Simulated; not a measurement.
Input (PBE-QIDH/def2-TZVPD):

Input:
```yaml
crystal:
  periodic: [false, false, false]
  atoms:
    - {symbol: C, position_ang: [-0.02656740, -0.39643901, 0.74037214]}
    - {symbol: N, position_ang: [-0.04025319, 0.87186173, 0.00009760]}
    - {symbol: C, position_ang: [-0.04739019, -0.39723479, -0.73890413]}
    - {symbol: H, position_ang: [0.88684478, 1.28341918, -0.01317394]}
    - {symbol: H, position_ang: [-0.93332050, -0.60983971, 1.29271705]}
    - {symbol: H, position_ang: [-0.96932769, -0.61121579, -1.26527787]}
    - {symbol: H, position_ang: [0.88822522, -0.70100522, 1.23593203]}
    - {symbol: H, position_ang: [0.85309603, -0.70234775, -1.25968851]}
basis:
  gaussian:
    orbitals: def2-TZVPD
hamiltonian:
  xc: {name: PBE-QIDH}
magnetization: {spin_polarized: false}
correlation: {electrons: outside_noble_gas}
```

Output:

```
Functional definition: PBE-QIDH
integrals: 0.16 GiB planned
1090 factors; integrals over basis functions are off by at most 1.3e-3 eV
mean field: 0.62 GiB planned
mean field evaluation 1: about -3632.3654 eV, gradient 3.5e1 eV
mean field evaluation 2: about -3632.3648 eV, gradient 3.5e1 eV
mean field evaluation 4: about -3635.0732 eV, gradient 3.1e0 eV
mean field evaluation 8: about -3635.0955 eV, gradient 3.8e-2 eV
mean field evaluation 16: about -3635.0955 eV, gradient 5.1e-6 eV
mean field -3635.09547487 eV, -133.5872947452 hartree, gradient 3.3e-6 eV, S^2 0.000000; 0 other end points of the search recorded, 0 dependent functions left out
3 core orbitals not correlated
reference -3635.09548566 eV, -133.5872951417 hartree; 9, 9 occupied and 144, 144 virtual orbitals, 1090 factors
second order -16.50592310 eV of doubles, -0.00000000 eV of singles
Total energy: -3640.59746002 eV, -133.7894889702 hartree
```
